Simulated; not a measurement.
Program: an electronic-structure code.

Input file:

```yaml
crystal:
  periodic: [false, false, false]
  atoms:
    - { symbol: "N", position_ang: [-0.352352, 1.397543, -0.572228] }
    - { symbol: C, position_ang: [-0.259629, 0.464855, 0.547404] }
    - { symbol: C, position_ang: [0.838988, -0.569492, 0.289849] }
    - { symbol: S, position_ang: [0.518323, -1.627215, -1.187712] }
    - { symbol: H, position_ang: [-0.541401, 0.848704, -1.424612] }
    - { symbol: H, position_ang: [-1.163784, 2.015384, -0.44784] }
    - { symbol: H, position_ang: [0.012076, 1.028274, 1.469323] }
    - { symbol: H, position_ang: [-1.206204, -0.089123, 0.791883] }
    - { symbol: H, position_ang: [1.791765, -0.053434, 0.052813] }
    - { symbol: H, position_ang: [1.004566, -1.215128, 1.175014] }
    - { symbol: H, position_ang: [-0.577049, -2.257169, -0.673293] }
basis:
  gaussian: { orbitals: def2-SVP }
hamiltonian:
  xc: revpbe
  dispersion: d4
neb:
  order_check: false
  images: 7
  f_tol: 0.05
  max_iterations: 8
  max_displacement: 0.5
  optimiser: fire
  final_atoms:
    - { symbol: "N", position: [-0.81286935, 1.33005194, -0.46238928] }
    - { symbol: C, position: [-0.39107515, 0.42172171, 0.59705166] }
    - { symbol: C, position: [0.80545527, -0.49877606, 0.27541257] }
    - { symbol: S, position: [0.54792356, -1.53573192, -1.22657008] }
    - { symbol: H, position: [-0.94769715, 0.77290326, -1.32033114] }
    - { symbol: H, position: [-0.03814533, 1.97132216, -0.68453556] }
    - { symbol: H, position: [-0.13497795, 1.01480132, 1.50355132] }
    - { symbol: H, position: [-1.25630745, -0.21700438, 0.88576149] }
    - { symbol: H, position: [1.70433502, 0.10680326, 0.03228599] }
    - { symbol: H, position: [1.06849558, -1.14931346, 1.13593888] }
    - { symbol: H, position: [-0.47983804, -2.27357883, -0.71557485] }
  initial_path: idpp
```

Command:

```bash
$ dft run input.yaml --threads 2 --pin off --max-ram 3072MiB --backend cpu --events-out ev --progress --plain --runs-dir out
```

Q: Does this input run?

A: The input was rejected before any iteration.

```
Error: 11 input errors — fix all and re-run
  1. invalid value for `neb.final_atoms`: atom 0 takes position alone, and under basis.gaussian position_ang alone
  2. invalid value for `neb.final_atoms`: atom 1 takes position alone, and under basis.gaussian position_ang alone
  3. invalid value for `neb.final_atoms`: atom 2 takes position alone, and under basis.gaussian position_ang alone
  4. invalid value for `neb.final_atoms`: atom 3 takes position alone, and under basis.gaussian position_ang alone
  5. invalid value for `neb.final_atoms`: atom 4 takes position alone, and under basis.gaussian position_ang alone
  6. invalid value for `neb.final_atoms`: atom 5 takes position alone, and under basis.gaussian position_ang alone
  7. invalid value for `neb.final_atoms`: atom 6 takes position alone, and under basis.gaussian position_ang alone
  8. invalid value for `neb.final_atoms`: atom 7 takes position alone, and under basis.gaussian position_ang alone
  9. invalid value for `neb.final_atoms`: atom 8 takes position alone, and under basis.gaussian position_ang alone
 10. invalid value for `neb.final_atoms`: atom 9 takes position alone, and under basis.gaussian position_ang alone
 11. invalid value for `neb.final_atoms`: atom 10 takes position alone, and under basis.gaussian position_ang alone
```

Cost: the revPBE-D4/def2-SVP path search behind this (11 atoms in its input) lasted 0.03 s of wall time on 2 threads of Arm Neoverse V1. The host was shared, and the program was a development build.
